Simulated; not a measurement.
Input:
A basis named .json is the Basis Set Exchange file of that set.

Input:
```yaml
crystal:
  periodic: [false, false, false]
  atoms:
    - {symbol: S, position_ang: [-0.00000000, -0.00000000, -0.07935692]}
    - {symbol: H, position_ang: [0.00000000, 0.00000000, 1.26971067]}
basis:
  gaussian:
    orbitals: cc-pV_T+d_Z.json
hamiltonian:
  xc: pbe
total_charge: -1
magnetization: {spin_polarized: false}
correlation: {method: rpa, electrons: outside_noble_gas}
```

**Question.** Predict the final energy.

**Answer.** -398.45452 Eh (RPA@PBE/cc-pV(T+d)Z). The basis has 53 functions.
